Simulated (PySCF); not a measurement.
# C4H9NO (N-Ethylacetamide): the cost of one run

Programs: PySCF 2.14.0, with density-fitted response routines of our own. Each step states its level of theory. These are calculated values for one molecule in the gas phase, unless marked as measured. Atoms are numbered from 0 throughout.

## 1. Starting geometry

15 atoms, charge 0, multiplicity 1; geometry from: MMFF94s. The atoms were then displaced at random by about 0.03 Å, so the start is not that level's minimum.

Bonds of the start (Å): C0–C1 1.60, C1–N2 1.49, N2–C3 1.27, C3–C4 1.61, C3–O5 1.23, C0–H6 1.12, C0–H7 1.00, C0–H8 1.08, C1–H9 1.10, C1–H10 1.06, N2–H11 0.97, C4–H12 1.06, C4–H13 1.15, C4–H14 1.07.

## 2. Optimising the geometry at PBE0-D3(BJ)/def2-SVP

Job settings and geometry (Å):

```
{"job": {"xc": "PBE0", "basis": "def2-SVP", "d3": "d3bj", "grid": 1, "shake": 0.03, "kind": "geom"}, "charge": 0, "multiplicity": 1}
C      2.087100    -0.207270     0.739580
C      1.270960     0.402340    -0.488080
N     -0.109520    -0.136440    -0.607080
C     -1.015210     0.437500     0.074730
C     -2.422480    -0.314750    -0.168830
O     -1.039180     1.424020     0.810950
H      1.540760     0.127720     1.657800
H      2.139460    -1.206380     0.667580
H      3.035850     0.291010     0.827690
H      1.223020     1.500900    -0.396670
H      1.791490     0.137160    -1.373910
H     -0.176600    -0.953050    -1.125940
H     -2.571250    -1.096660     0.538760
H     -3.298290     0.401750     0.045970
H     -2.488880    -0.711290    -1.158520
```

The run is started by

```sh
$ OMP_NUM_THREADS=1 python probes_run.py task.json out
```

One launch serves the whole session: the jobs run in the order shown.

**Question.** How long does this first job take on 1 thread of Arm Neoverse N1, shared host, and how much memory does it need?

About 1.9 min, with a peak of 0.53 GiB.
